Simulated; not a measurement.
Input file for the program: R-PBE0/def2-TZVPPD on C2H4 (SMILES C=C) with ghost functions, monomers drawn apart or pushed together. Files ending in .json are basis or fitting sets from the Basis Set Exchange.

Input:
```yaml
crystal:
  periodic: [false, false, false]
  atoms:
    - {symbol: C, position_ang: [0.42280645, -0.32649592, 5.00374596]}
    - {symbol: C, position_ang: [-0.03592071, 0.91308799, 4.91434412]}
    - {symbol: H, position_ang: [1.46018501, -0.56538688, 4.80343671]}
    - {symbol: H, position_ang: [-0.22067830, -1.15390928, 5.27668557]}
    - {symbol: H, position_ang: [-1.07412711, 1.15188691, 5.11014696]}
    - {symbol: H, position_ang: [0.60709607, 1.73943211, 4.63694541]}
basis:
  gaussian:
    orbitals: def2-TZVPPD.json
    ghost_atoms:
      - {symbol: Si, position_ang: [-0.12315732, -0.18564680, -0.10546491]}
      - {symbol: H, position_ang: [-1.16259986, 0.76680909, 0.34192555]}
      - {symbol: H, position_ang: [-0.18361018, -0.31357874, -1.58152181]}
      - {symbol: H, position_ang: [-0.35964253, -1.51124081, 0.50651735]}
      - {symbol: H, position_ang: [1.21492303, 0.31392981, 0.27995126]}
hamiltonian:
  xc: {name: PBE0}
scf: {lower_state_search: off}
```

Task: Give the final energy of this run.

Result: -78.5137 hartree.
